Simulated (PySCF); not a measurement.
# C5H7F: spin-spin couplings at several levels of theory, part 2 of 4

PySCF 2.14.0. Atoms count from 0. Earlier steps stand in the parts before.

### Step 5. Spin-spin couplings: PBE/pcJ-1

Job settings and geometry (Å):

```
{"job": {"kind": "j", "xc": "PBE", "basis": "pcJ-1"}, "charge": 0, "multiplicity": 1}
F      0.924373    -2.183676    -0.315221
C      0.681361    -0.969529     0.296185
C      1.251332     0.183299    -0.475675
C      0.366420     1.177495    -0.587267
C     -0.943661     0.844805     0.069014
C     -0.817495    -0.661014     0.349526
H      1.137885    -1.034809     1.302605
H      2.281685     0.190648    -0.837801
H      0.564220     2.140956    -1.064435
H     -1.812484     1.097180    -0.560757
H     -1.064816     1.425492     1.001460
H     -1.294740    -0.979701     1.286535
H     -1.273566    -1.236499    -0.471118
```

Level: PBE/pcJ-1 indirect spin-spin coupling, non-relativistic, gas phase.

Log:

```text
coarse grid: 10856 points
cycle   1  E = -294.0748271157  dE =  5.289e-01  |g| = 6.214e-01  |ddm| = 2.938e+00
cycle   2  E = -293.9668017616  dE =  1.080e-01  |g| = 9.802e-01  |ddm| = 1.371e+00
cycle   3  E = -294.1563648918  dE = -1.896e-01  |g| = 8.366e-02  |ddm| = 8.731e-01
cycle   4  E = -294.1568600030  dE = -4.951e-04  |g| = 6.312e-02  |ddm| = 1.005e-01
cycle   5  E = -294.1576179737  dE = -7.580e-04  |g| = 1.371e-02  |ddm| = 5.694e-02
cycle   6  E = -294.1576411513  dE = -2.318e-05  |g| = 9.085e-03  |ddm| = 1.636e-02
cycle   7  E = -294.1576625068  dE = -2.136e-05  |g| = 1.055e-03  |ddm| = 7.680e-03
cycle   8  E = -294.1576627200  dE = -2.132e-07  |g| = 3.803e-04  |ddm| = 1.190e-03
final grid: 105248 points
cycle   9  E = -294.2170341249  dE = -1.763e-04  |g| = 1.394e-02  |ddm| = 3.156e-02
cycle  10  E = -294.2169360549  dE =  9.807e-05  |g| = 2.621e-02  |ddm| = 3.121e-02
cycle  11  E = -294.2170781924  dE = -1.421e-04  |g| = 2.479e-03  |ddm| = 2.064e-02
cycle  12  E = -294.2170791508  dE = -9.584e-07  |g| = 1.014e-03  |ddm| = 2.945e-03
cycle  13  E = -294.2170793146  dE = -1.638e-07  |g| = 1.862e-04  |ddm| = 8.740e-04
cycle  14  E = -294.2170793169  dE = -2.341e-09  |g| = 1.499e-04  |ddm| = 2.437e-04
cycle  15  E = -294.2170793227  dE = -5.844e-09  |g| = 2.047e-05  |ddm| = 1.262e-04
cycle  16  E = -294.2170793228  dE = -7.765e-11  |g| = 9.779e-06  |ddm| = 2.294e-05
converged SCF energy = -294.2170793228

Indirect spin-spin couplings (Hz)
  i      j    bonds     total        FC       PSO       DSO        SD
  0 F    1 C    1   -261.183  -305.230    22.597     0.850    20.599
  0 F    2 C    2     16.352    19.059    -3.741    -0.011     1.045
  0 F    3 C    3      6.332     7.200     0.087    -0.309    -0.645
  0 F    4 C    3      1.158     2.630    -1.239    -0.291     0.058
  0 F    5 C    2     13.596    13.925    -1.503    -0.028     1.202
  0 F    6 H    2     60.832    56.386     9.041    -0.928    -3.667
  0 F    7 H    3      2.904     1.993     1.120    -0.375     0.166
  0 F    8 H    4     -2.048    -2.555     1.411    -1.446     0.541
  0 F    9 H    4      1.984     2.250     1.035    -1.154    -0.147
  0 F   10 H    4     15.748    16.420     0.893    -1.460    -0.105
  0 F   11 H    3      1.491     0.908     1.645    -0.967    -0.095
  0 F   12 H    3     32.638    32.815     0.014     0.618    -0.809
  1 C    2 C    1     41.104    42.592    -1.781     0.293         -
  1 C    3 C    2      9.887    10.059    -0.203     0.031         -
  1 C    4 C    2      6.142     6.321    -0.230     0.051         -
  1 C    5 C    1     31.947    32.717    -1.056     0.286         -
  1 C    6 H    1    142.771   142.040    -0.545     1.276         -
  1 C    7 H    2      4.936     5.116    -0.011    -0.169         -
  1 C    8 H    3     11.603    11.659     0.386    -0.441         -
  1 C    9 H    3      4.955     4.997     0.300    -0.341         -
  1 C   10 H    3     -0.811    -0.796     0.084    -0.099         -
  1 C   11 H    2     -0.710    -0.508    -0.196    -0.007         -
  1 C   12 H    2     -7.549    -7.530    -0.121     0.102         -
  2 C    3 C    1     66.848    76.148    -9.512     0.212         -
  2 C    4 C    2      3.966     4.272    -0.303    -0.003         -
  2 C    5 C    2      6.019     6.163    -0.175     0.031         -
  2 C    6 H    2     -1.209    -1.113    -0.062    -0.034         -
  2 C    7 H    1    161.301   160.305     0.095     0.901         -
  2 C    8 H    2      4.474     6.073    -1.140    -0.459         -
  2 C    9 H    3      5.646     5.819     0.258    -0.432         -
  2 C   10 H    3      4.478     4.698     0.082    -0.303         -
  2 C   11 H    3      6.981     7.130     0.287    -0.436         -
  2 C   12 H    3     -0.284    -0.182     0.045    -0.148         -
  3 C    4 C    1     32.824    34.149    -1.546     0.221         -
  3 C    5 C    2      2.282     2.389    -0.136     0.029         -
  3 C    6 H    3      4.239     4.453     0.072    -0.286         -
  3 C    7 H    2      5.124     6.699    -1.094    -0.481         -
  3 C    8 H    1    157.512   156.608     0.091     0.813         -
  3 C    9 H    2     -4.505    -4.354    -0.008    -0.143         -
  3 C   10 H    2     -6.282    -6.299     0.119    -0.102         -
  3 C   11 H    3      6.225     6.370     0.289    -0.434         -
  3 C   12 H    3      0.445     0.534     0.067    -0.156         -
  4 C    5 C    1     28.587    28.538    -0.177     0.226         -
  4 C    6 H    3     -0.552    -0.499     0.132    -0.184         -
  4 C    7 H    3     11.130    11.203     0.443    -0.516         -
  4 C    8 H    2      7.726     7.893     0.149    -0.316         -
  4 C    9 H    1    126.985   125.298     0.849     0.838         -
  4 C   10 H    1    123.790   122.011     0.918     0.860         -
  4 C   11 H    2     -0.169    -0.177     0.164    -0.155         -
  4 C   12 H    2     -4.255    -4.271     0.088    -0.072         -
  5 C    6 H    2      2.488     2.644    -0.082    -0.074         -
  5 C    7 H    3      5.821     5.866     0.439    -0.484         -
  5 C    8 H    3      5.896     5.909     0.456    -0.470         -
  5 C    9 H    2     -2.376    -2.404     0.164    -0.136         -
  5 C   10 H    2     -0.950    -0.939     0.098    -0.109         -
  5 C   11 H    1    128.743   127.051     0.791     0.901         -
  5 C   12 H    1    121.712   120.056     0.675     0.981         -
  6 H    7 H    3      1.750     1.805     0.834    -0.888         -
  6 H    8 H    4     -1.927    -1.792     1.566    -1.702         -
  6 H    9 H    4      3.339     3.421     1.818    -1.901         -
  6 H   10 H    4      3.425     3.505     0.110    -0.190         -
  6 H   11 H    3      7.842     7.882    -0.384     0.344         -
  6 H   12 H    3      7.491     7.618     2.310    -2.437         -
  7 H    8 H    3      5.746     6.099     0.535    -0.888         -
  7 H    9 H    4     -2.024    -1.897     1.758    -1.885         -
  7 H   10 H    4     -2.904    -2.758     1.607    -1.753         -
  8 H    9 H    3      3.023     3.103     0.624    -0.704         -
  8 H   10 H    3      1.920     2.004     0.992    -1.076         -
  8 H   11 H    4      0.185     0.279     1.857    -1.951         -
  8 H   12 H    4     -0.233    -0.130     1.439    -1.542         -
  9 H   10 H    2    -17.212   -17.374     2.188    -2.027         -
  9 H   11 H    3      0.491     0.605     1.312    -1.426         -
  9 H   12 H    3      9.912     9.960    -0.399     0.352         -
 10 H   11 H    3      8.117     8.174    -0.224     0.167         -
 10 H   12 H    3      8.776     8.858     2.318    -2.400         -
 11 H   12 H    2    -12.836   -13.023     2.105    -1.917         -
```

Run time: 29 s. Hardware: 1 thread of Arm Neoverse V2, shared host; peak memory 0.83 GiB.

This run: J(F0,C1) -261.2 Hz, J(C2,H7) 161.3 Hz, J(C3,H8) 157.5 Hz.

### Step 6. Spin-spin couplings: KT2/pcJ-1

The job, as its differences from that of step 5:

```diff
@@ -1,2 +1,2 @@
-{"job": {"kind": "j", "xc": "PBE", "basis": "pcJ-1"}, "charge": 0, "multiplicity": 1}
+{"job": {"kind": "j", "xc": "KT2", "basis": "pcJ-1"}, "charge": 0, "multiplicity": 1}
 F      0.924373    -2.183676    -0.315221
```

With the program's defaults for keys left out, this is: KT2/pcJ-1 indirect spin-spin coupling, non-relativistic, gas phase.

Log:

```text
coarse grid: 10856 points
cycle   1  E = -299.2321998682  dE =  5.587e-01  |g| = 7.070e-01  |ddm| = 2.934e+00
cycle   2  E = -299.0919015433  dE =  1.403e-01  |g| = 1.161e+00  |ddm| = 1.646e+00
cycle   3  E = -299.3217724104  dE = -2.299e-01  |g| = 1.249e-01  |ddm| = 1.158e+00
cycle   4  E = -299.3242540173  dE = -2.482e-03  |g| = 5.470e-02  |ddm| = 1.410e-01
cycle   5  E = -299.3249077325  dE = -6.537e-04  |g| = 7.891e-03  |ddm| = 5.357e-02
cycle   6  E = -299.3249186330  dE = -1.090e-05  |g| = 3.237e-03  |ddm| = 9.952e-03
cycle   7  E = -299.3249206452  dE = -2.012e-06  |g| = 1.596e-03  |ddm| = 3.795e-03
final grid: 105248 points
cycle   8  E = -299.3731486520  dE = -7.424e-04  |g| = 3.223e-02  |ddm| = 4.545e-02
cycle   9  E = -299.3727596422  dE =  3.890e-04  |g| = 5.629e-02  |ddm| = 5.941e-02
cycle  10  E = -299.3732976636  dE = -5.380e-04  |g| = 4.917e-03  |ddm| = 4.504e-02
cycle  11  E = -299.3732991593  dE = -1.496e-06  |g| = 3.283e-03  |ddm| = 5.657e-03
cycle  12  E = -299.3733019986  dE = -2.839e-06  |g| = 7.395e-04  |ddm| = 3.173e-03
cycle  13  E = -299.3733021338  dE = -1.352e-07  |g| = 2.036e-04  |ddm| = 8.005e-04
cycle  14  E = -299.3733021434  dE = -9.592e-09  |g| = 2.217e-05  |ddm| = 1.993e-04
cycle  15  E = -299.3733021435  dE = -8.026e-11  |g| = 9.016e-06  |ddm| = 2.326e-05
converged SCF energy = -299.3733021435

Indirect spin-spin couplings (Hz)
  i      j    bonds     total        FC       PSO       DSO        SD
  0 F    1 C    1   -258.317  -301.365    20.949     0.851    21.249
  0 F    2 C    2     11.486    13.790    -3.482    -0.012     1.190
  0 F    3 C    3      2.870     3.788     0.143    -0.309    -0.751
  0 F    4 C    3     -1.031     0.357    -1.173    -0.292     0.076
  0 F    5 C    2      6.775     7.038    -1.630    -0.028     1.395
  0 F    6 H    2     65.483    61.998     8.701    -0.943    -4.272
  0 F    7 H    3      2.570     1.614     1.125    -0.382     0.213
  0 F    8 H    4     -3.462    -4.035     1.416    -1.450     0.607
  0 F    9 H    4      1.669     1.943     1.046    -1.157    -0.163
  0 F   10 H    4     17.781    18.437     0.937    -1.463    -0.130
  0 F   11 H    3      1.090     0.582     1.569    -0.973    -0.089
  0 F   12 H    3     33.137    33.506     0.007     0.611    -0.987
  1 C    2 C    1     32.057    33.445    -1.681     0.293         -
  1 C    3 C    2      9.575     9.742    -0.199     0.031         -
  1 C    4 C    2      5.508     5.677    -0.220     0.051         -
  1 C    5 C    1     23.293    24.024    -1.016     0.286         -
  1 C    6 H    1    152.175   151.478    -0.563     1.261         -
  1 C    7 H    2      5.207     5.383    -0.005    -0.171         -
  1 C    8 H    3     13.452    13.507     0.387    -0.443         -
  1 C    9 H    3      5.369     5.411     0.300    -0.342         -
  1 C   10 H    3     -1.402    -1.388     0.086    -0.100         -
  1 C   11 H    2     -0.880    -0.681    -0.191    -0.008         -
  1 C   12 H    2     -8.891    -8.868    -0.123     0.100         -
  2 C    3 C    1     55.905    64.342    -8.648     0.211         -
  2 C    4 C    2      3.674     3.965    -0.288    -0.003         -
  2 C    5 C    2      5.580     5.718    -0.169     0.031         -
  2 C    6 H    2     -0.776    -0.670    -0.070    -0.036         -
  2 C    7 H    1    172.600   171.619     0.100     0.881         -
  2 C    8 H    2      5.438     6.962    -1.062    -0.462         -
  2 C    9 H    3      5.447     5.615     0.265    -0.433         -
  2 C   10 H    3      3.506     3.715     0.095    -0.304         -
  2 C   11 H    3      7.919     8.064     0.292    -0.437         -
  2 C   12 H    3     -0.524    -0.430     0.054    -0.149         -
  3 C    4 C    1     24.265    25.465    -1.420     0.221         -
  3 C    5 C    2      1.714     1.812    -0.127     0.029         -
  3 C    6 H    3      3.886     4.090     0.082    -0.287         -
  3 C    7 H    2      6.280     7.779    -1.016    -0.484         -
  3 C    8 H    1    168.309   167.424     0.092     0.793         -
  3 C    9 H    2     -4.879    -4.734     0.001    -0.146         -
  3 C   10 H    2     -6.668    -6.676     0.113    -0.105         -
  3 C   11 H    3      6.901     7.040     0.296    -0.435         -
  3 C   12 H    3      0.374     0.454     0.077    -0.157         -
  4 C    5 C    1     20.566    20.533    -0.193     0.226         -
  4 C    6 H    3     -0.847    -0.794     0.132    -0.185         -
  4 C    7 H    3     12.883    12.957     0.443    -0.517         -
  4 C    8 H    2      8.170     8.326     0.162    -0.318         -
  4 C    9 H    1    134.194   132.596     0.775     0.823         -
  4 C   10 H    1    130.730   129.044     0.840     0.846         -
  4 C   11 H    2     -0.240    -0.241     0.158    -0.157         -
  4 C   12 H    2     -4.915    -4.925     0.085    -0.074         -
  5 C    6 H    2      3.205     3.365    -0.084    -0.076         -
  5 C    7 H    3      6.497     6.544     0.438    -0.485         -
  5 C    8 H    3      6.387     6.403     0.455    -0.471         -
  5 C    9 H    2     -3.040    -3.060     0.158    -0.138         -
  5 C   10 H    2     -0.964    -0.947     0.093    -0.111         -
  5 C   11 H    1    136.053   134.446     0.722     0.886         -
  5 C   12 H    1    127.471   125.886     0.616     0.968         -
  6 H    7 H    3      2.178     2.238     0.837    -0.898         -
  6 H    8 H    4     -3.060    -2.922     1.570    -1.707         -
  6 H    9 H    4      4.272     4.358     1.820    -1.906         -
  6 H   10 H    4      4.300     4.383     0.111    -0.194         -
  6 H   11 H    3      9.382     9.423    -0.375     0.334         -
  6 H   12 H    3      9.468     9.599     2.315    -2.447         -
  7 H    8 H    3      7.250     7.618     0.532    -0.900         -
  7 H    9 H    4     -3.183    -3.054     1.762    -1.890         -
  7 H   10 H    4     -4.604    -4.457     1.611    -1.758         -
  8 H    9 H    3      3.716     3.799     0.632    -0.714         -
  8 H   10 H    3      2.696     2.784     0.999    -1.087         -
  8 H   12 H    4     -0.374    -0.268     1.443    -1.548         -
  9 H   10 H    2    -23.135   -23.290     2.212    -2.057         -
  9 H   11 H    3      0.563     0.681     1.318    -1.436         -
  9 H   12 H    3     12.316    12.364    -0.390     0.342         -
 10 H   11 H    3      9.836     9.893    -0.214     0.157         -
 10 H   12 H    3     11.396    11.484     2.321    -2.409         -
 11 H   12 H    2    -17.639   -17.821     2.126    -1.945         -
```

Run time: 29 s. Hardware: 1 thread of Arm Neoverse V2, shared host; peak memory 0.83 GiB.

This run: J(F0,C1) -258.3 Hz, J(C2,H7) 172.6 Hz, J(C3,H8) 168.3 Hz.

### Step 7. Indirect couplings: PBE0/pcJ-1

The job, as its differences from that of step 6:

```diff
@@ -1,2 +1,2 @@
-{"job": {"kind": "j", "xc": "KT2", "basis": "pcJ-1"}, "charge": 0, "multiplicity": 1}
+{"job": {"kind": "j", "xc": "PBE0", "basis": "pcJ-1"}, "charge": 0, "multiplicity": 1}
 F      0.924373    -2.183676    -0.315221
```

Level: PBE0/pcJ-1 indirect spin-spin coupling, non-relativistic, gas phase.

Log:

```text
coarse grid: 10856 points
cycle   1  E = -294.1469076061  dE =  7.018e-01  |g| = 5.161e-01  |ddm| = 2.878e+00
cycle   2  E = -294.1275595082  dE =  1.935e-02  |g| = 6.581e-01  |ddm| = 8.476e-01
cycle   3  E = -294.1966805176  dE = -6.912e-02  |g| = 5.841e-02  |ddm| = 4.769e-01
cycle   4  E = -294.1970215370  dE = -3.410e-04  |g| = 3.765e-02  |ddm| = 6.433e-02
cycle   5  E = -294.1973217282  dE = -3.002e-04  |g| = 5.137e-03  |ddm| = 3.186e-02
cycle   6  E = -294.1973248976  dE = -3.169e-06  |g| = 3.129e-03  |ddm| = 5.659e-03
final grid: 105248 points
cycle   7  E = -294.2404166532  dE = -1.105e-04  |g| = 8.663e-03  |ddm| = 2.297e-02
cycle   8  E = -294.2403935304  dE =  2.312e-05  |g| = 1.337e-02  |ddm| = 1.647e-02
cycle   9  E = -294.2404343738  dE = -4.084e-05  |g| = 1.365e-03  |ddm| = 9.876e-03
cycle  10  E = -294.2404347524  dE = -3.786e-07  |g| = 5.766e-04  |ddm| = 1.442e-03
cycle  11  E = -294.2404348300  dE = -7.767e-08  |g| = 1.629e-04  |ddm| = 5.347e-04
cycle  12  E = -294.2404348343  dE = -4.263e-09  |g| = 3.051e-05  |ddm| = 1.373e-04
cycle  13  E = -294.2404348344  dE = -1.457e-10  |g| = 3.913e-06  |ddm| = 2.431e-05
converged SCF energy = -294.2404348344

Indirect spin-spin couplings (Hz)
  i      j    bonds     total        FC       PSO       DSO        SD
  0 F    1 C    1   -229.882  -276.611    24.614     0.850    21.264
  0 F    2 C    2     19.171    21.101    -2.914    -0.011     0.994
  0 F    3 C    3      8.949     9.912     0.046    -0.309    -0.700
  0 F    4 C    3      1.561     2.932    -1.143    -0.291     0.063
  0 F    5 C    2     18.546    18.625    -1.276    -0.028     1.226
  0 F    6 H    2     61.801    57.697     8.934    -0.938    -3.892
  0 F    7 H    3      3.762     2.699     1.215    -0.379     0.227
  0 F    8 H    4     -3.052    -3.671     1.485    -1.448     0.582
  0 F    9 H    4      2.585     2.828     1.075    -1.156    -0.163
  0 F   10 H    4     15.853    16.465     0.945    -1.461    -0.095
  0 F   11 H    3      1.084     0.444     1.725    -0.970    -0.115
  0 F   12 H    3     30.374    30.607     0.044     0.614    -0.891
  1 C    2 C    1     46.929    48.312    -1.675     0.292         -
  1 C    3 C    2      8.358     8.539    -0.212     0.031         -
  1 C    4 C    2      5.628     5.801    -0.224     0.051         -
  1 C    5 C    1     37.147    37.859    -0.996     0.285         -
  1 C    6 H    1    148.982   148.256    -0.536     1.262         -
  1 C    7 H    2      3.914     4.075     0.009    -0.170         -
  1 C    8 H    3     12.040    12.090     0.391    -0.442         -
  1 C    9 H    3      4.859     4.898     0.303    -0.342         -
  1 C   10 H    3     -1.413    -1.399     0.085    -0.099         -
  1 C   11 H    2     -2.020    -1.828    -0.184    -0.008         -
  1 C   12 H    2     -8.884    -8.873    -0.112     0.100         -
  2 C    3 C    1     72.253    81.795    -9.752     0.211         -
  2 C    4 C    2      2.586     2.881    -0.291    -0.003         -
  2 C    5 C    2      4.968     5.117    -0.179     0.031         -
  2 C    6 H    2     -3.770    -3.679    -0.054    -0.036         -
  2 C    7 H    1    166.933   166.057    -0.013     0.889         -
  2 C    8 H    2      2.250     3.879    -1.168    -0.461         -
  2 C    9 H    3      6.885     7.054     0.264    -0.433         -
  2 C   10 H    3      6.457     6.676     0.085    -0.304         -
  2 C   11 H    3      6.987     7.138     0.286    -0.437         -
  2 C   12 H    3     -0.255    -0.145     0.039    -0.148         -
  3 C    4 C    1     38.016    39.254    -1.459     0.220         -
  3 C    5 C    2      1.551     1.662    -0.140     0.028         -
  3 C    6 H    3      5.590     5.809     0.068    -0.287         -
  3 C    7 H    2      2.767     4.374    -1.124    -0.484         -
  3 C    8 H    1    163.470   162.705    -0.036     0.801         -
  3 C    9 H    2     -6.748    -6.608     0.004    -0.145         -
  3 C   10 H    2     -9.252    -9.274     0.125    -0.104         -
  3 C   11 H    3      6.285     6.432     0.288    -0.435         -
  3 C   12 H    3      0.549     0.644     0.062    -0.157         -
  4 C    5 C    1     33.152    33.082    -0.155     0.225         -
  4 C    6 H    3     -0.879    -0.830     0.136    -0.185         -
  4 C    7 H    3     11.403    11.464     0.455    -0.516         -
  4 C    8 H    2      6.542     6.691     0.168    -0.317         -
  4 C    9 H    1    131.848   130.205     0.813     0.831         -
  4 C   10 H    1    128.368   126.629     0.886     0.853         -
  4 C   11 H    2     -1.327    -1.338     0.169    -0.157         -
  4 C   12 H    2     -5.564    -5.580     0.090    -0.074         -
  5 C    6 H    2      1.043     1.189    -0.070    -0.076         -
  5 C    7 H    3      5.836     5.876     0.444    -0.484         -
  5 C    8 H    3      5.907     5.919     0.459    -0.470         -
  5 C    9 H    2     -3.566    -3.595     0.167    -0.138         -
  5 C   10 H    2     -2.212    -2.203     0.101    -0.110         -
  5 C   11 H    1    132.991   131.345     0.753     0.894         -
  5 C   12 H    1    125.898   124.271     0.653     0.974         -
  6 H    7 H    3      2.532     2.588     0.839    -0.895         -
  6 H    8 H    4     -2.817    -2.676     1.564    -1.705         -
  6 H    9 H    4      3.611     3.696     1.819    -1.904         -
  6 H   10 H    4      4.038     4.120     0.111    -0.194         -
  6 H   11 H    3      7.969     8.009    -0.377     0.336         -
  6 H   12 H    3      7.656     7.784     2.315    -2.444         -
  7 H    8 H    3      6.752     7.108     0.540    -0.897         -
  7 H    9 H    4     -2.778    -2.648     1.759    -1.888         -
  7 H   10 H    4     -4.143    -3.994     1.607    -1.756         -
  8 H    9 H    3      3.711     3.792     0.630    -0.711         -
  8 H   10 H    3      3.077     3.165     0.995    -1.083         -
  8 H   12 H    4     -0.317    -0.210     1.439    -1.546         -
  9 H   10 H    2    -19.939   -20.079     2.186    -2.046         -
  9 H   11 H    3      0.734     0.855     1.313    -1.433         -
  9 H   12 H    3     10.309    10.361    -0.395     0.343         -
 10 H   11 H    3      8.346     8.406    -0.220     0.160         -
 10 H   12 H    3      9.374     9.460     2.320    -2.406         -
 11 H   12 H    2    -15.052   -15.217     2.101    -1.936         -
```

It took 40 s on 1 thread of Arm Neoverse V2, shared host; peak memory 0.99 GiB.

Key values: J(F0,C1) -229.9 Hz, J(C2,H7) 166.9 Hz, J(C3,H8) 163.5 Hz.

(Continued in part 3 of 4.)
